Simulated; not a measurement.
A run for the program: R-PBE0/def2-TZVPPD on CH4O (SMILES CO). Files ending in .json are basis or fitting sets from the Basis Set Exchange.

Input:
```yaml
crystal:
  periodic: [false, false, false]
  atoms:
    - {symbol: C, position_ang: [0.56061858, -0.27753152, -0.17024474]}
    - {symbol: O, position_ang: [-0.53156918, -0.25314928, 0.75536856]}
    - {symbol: H, position_ang: [0.20021335, -0.23209696, -1.20030305]}
    - {symbol: H, position_ang: [1.07562891, -1.22291512, -0.01576277]}
    - {symbol: H, position_ang: [1.26091662, 0.54109299, 0.01286204]}
    - {symbol: H, position_ang: [-1.01019897, 0.57794457, 0.66183339]}
basis:
  gaussian:
    orbitals: def2-TZVPPD.json
hamiltonian:
  xc: {name: PBE0}
scf: {lower_state_search: off}
```

It printed:

```
WARN dft: RAYON_NUM_THREADS=2 ignored (pool sized by the plan → 2); use --threads N
Functional definition: PBE0
these checks for a lower state are left out or cut short: stability, starts, cluster_reference, orbital_swaps, neighbouring_geometries, increment
integrals: 0.03 GiB planned
594 factors; their error is unknown
mean field: 0.43 GiB planned
mean field evaluation 1: about -3142.3504 eV, gradient 4.8e1 eV
mean field evaluation 2: about -3138.3035 eV, gradient 6.8e1 eV
mean field evaluation 4: about -3146.7497 eV, gradient 2.5e0 eV
mean field evaluation 8: about -3146.7565 eV, gradient 3.4e-2 eV
mean field -3146.75654933 eV, -115.6411702397 hartree, gradient 3.9e-6 eV, S^2 0.000000; 0 other end points of the search recorded, 0 dependent functions left out
reference -3146.75657930 eV, -115.6411713411 hartree; 9, 9 occupied and 136, 136 virtual orbitals, 594 factors
Total energy: -3146.75657930 eV, -115.6411713411 hartree
Checks for a lower state left out: stability, starts, cluster_reference, orbital_swaps, neighbouring_geometries, increment
```

Self-consistency was reached.

Cost: about 0.5 core-seconds (a rough figure).
